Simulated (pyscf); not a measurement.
Structures and frequencies: ωB97X-D3(BJ)/def2-SVP in PySCF.

Q: Estimate the classical barrier height and the reaction energy of `[SiH3][As]([SiH3])[GaH2]` + `[H][H]` → `[SiH3][AsH][SiH3]` + `[GaH3]` at M06-2X/def2-TZVP. The step runs on the singlet surface, breaks As–Ga, H–H and forms As–H, Ga–H; take the separated reactants as zero.

A: ΔE‡ = 1.32 eV, ΔE = +0.81 eV. ωB97M-D3(BJ)/def2-TZVP gives 1.25 eV and +0.58 eV. Zero-point energy shifts the barrier by +0.09 eV. It is a four-centre exchange, with an imaginary mode of 1251i cm⁻¹. On the product side the descent ends in a complex, 0.32 eV under the separated species and 0.72 eV under the saddle at ωB97X-D3(BJ)/def2-TZVP. At the saddle there is also a short Ga–H contact that neither side keeps. At ωB97X-D3(BJ)/def2-TZVP the barrier from the zero used here is 1.35 eV. In H₃Si–As(SiH₃)–GaH₂ one silyl group leans towards gallium, which leaves a short Ga–Si contact. This is the saddle that the search found; another between the same sides may lie lower. Elements up to Kr have no core potential and no relativistic terms here.
